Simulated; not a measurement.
System: K₃Sb (Fm-3m, No. 225; cell taken from a computed entry). Method: PBE0 (PAW).

Run with plane-wave cutoff 460 eV, 6×6×6 k mesh, Fermi–Dirac smearing 0.01 eV, scalar-relativistic PAW data made under PBE.

Cell (relaxed with PBEsol):

```yaml
crystal:
  lattice:
    - [0.00000, 4.19442, 4.19442]
    - [4.19442, 0.00000, 4.19442]
    - [4.19442, 4.19442, 0.00000]
  atoms:
    - { symbol: K, position: [0.50000, 0.50000, 0.50000] }
    - { symbol: K, position: [0.75000, 0.75000, 0.75000] }
    - { symbol: K, position: [0.25000, 0.25000, 0.25000] }
    - { symbol: Sb, position: [0.00000, 0.00000, 0.00000] }
```

### Question
Give the computed band gap.

### Answer

- band gap: 2.04 eV (on the SCF k mesh)

Note: cell and atoms aren't relaxed at this level (pressure 0.5 GPa).

Spin–orbit coupling is not included; with these elements it can move the gap by several tenths of an eV or more.

Static lattice: no zero-point or thermal effects.

Cost on a shared machine: around 4 core-minutes (rough).
